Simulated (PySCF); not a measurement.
# PBE0/STO-3G run of SiO2 (silicon dioxide molecule)

Aim: the vertical ionisation energy of SiO2 (silicon dioxide molecule) at PBE0/STO-3G, from 2 runs. The job is set up through a Python script.

Program for the calculation: PySCF 2.14.0.

7 further runs of the same task are left out: 7 set aside as unsound or not needed.

**1. The structure to begin with**

SiO2 has 3 atoms, charge 0, and is taken as a singlet. As SMILES, `O=[Si]=O`. The coordinates come from a PBE0-D4/def2-TZVP relaxation.

Bond lengths: O1–Si2 1.506 Å, Si2–O3 1.506 Å. Angles: O1–Si2–O3 180.0°.

**2. A single-point energy at PBE0/STO-3G**

Contents of job.py:

```python
# O=[Si]=O
from pyscf import gto, dft

mol = gto.Mole()
mol.atom = '''
O    0.697730   1.229600   0.518760
Si  -0.000010   0.000000   0.000000
O   -0.697730  -1.229610  -0.518760
'''
mol.verbose = 3
mol.max_memory = 1860
mol.basis = 'sto-3g'
mol.build()

mf = dft.RKS(mol, xc='pbe0')
mf.conv_tol = 1e-10
mf.grids.level = 5
mf.kernel()
if not mf.converged:
    mf = mf.newton().run(mf.mo_coeff, mf.mo_occ)

energy = mf.e_tot
print('E(%s) = %.9f' % ('PBE0', energy))
```

The run is started by

```console
OMP_NUM_THREADS=1 python job.py
```

The log of the run:

```text
converged SCF energy = -434.134152962149
E(PBE0) = -434.134152962
```

Wall time 2.3 s (1 thread of Arm Neoverse V1, shared host); peak memory 0.19 GiB.

**3. The doublet cation at the same level**

Contents of mol.xyz:

```xyz
3
O2Si
O      0.697730     1.229600     0.518760
Si    -0.000010     0.000000     0.000000
O     -0.697730    -1.229610    -0.518760
```

Contents of calc.py:

```python
from pyscf import gto, dft

mol = gto.M(
    atom='mol.xyz',
    spin=1,
    max_memory=1860,
    basis='sto-3g',
    charge=1,
    verbose=3,
)

calc0 = dft.UKS(mol)
calc0.xc = 'pbe0'
calc0.grids.level = 5
calc0.conv_tol = 1e-10
calc0.kernel()
if not calc0.converged:
    calc0 = calc0.newton().run(calc0.mo_coeff, calc0.mo_occ)

etot = calc0.e_tot
print('E = %.10f Eh' % etot)
```

The run is started by

```console
OMP_NUM_THREADS=1 python calc.py
```

The log of the run:

```text
converged SCF energy = -433.855276998604  <S^2> = 0.83462775  2S+1 = 2.0829093
E = -433.8552769986 Eh
```

Run time: 4.2 s. Hardware: 1 thread of Arm Neoverse V1, shared host; peak memory 0.2 GiB.

**4. Summary of results**

At PBE0/STO-3G:

| quantity | value |
| --- | --- |
| singlet SiO2: total energy | -434.13415 Eh |
| singlet SiO2: dipole moment | 0.00 D |
| singlet SiO2: HOMO energy | -4.13 eV |
| singlet SiO2: LUMO energy | 2.75 eV |
| singlet SiO2: HOMO–LUMO gap | 6.87 eV |
| doublet cation: total energy | -433.85528 Eh |
| doublet cation: HOMO energy (highest over α and β) | -14.62 eV |
| doublet cation: LUMO energy (lowest over α and β) | -11.00 eV |
| doublet cation: ⟨S²⟩ | 0.835 |
| vertical ionisation energy (to the doublet cation) | 7.589 eV |

The vertical ionisation energy comes to 7.59 eV (175 kcal/mol). The negative HOMO energy of the first species, 4.13 eV, lies 3.46 eV below that difference. In a minimal basis such a difference can be off by several eV, whatever the method. Mulliken charges (singlet SiO2) run from -0.37 on O1 to +0.74 on Si2. Mulliken charges (doublet cation) run from -0.10 on O1 to +1.20 on Si2; they depend strongly on the basis.
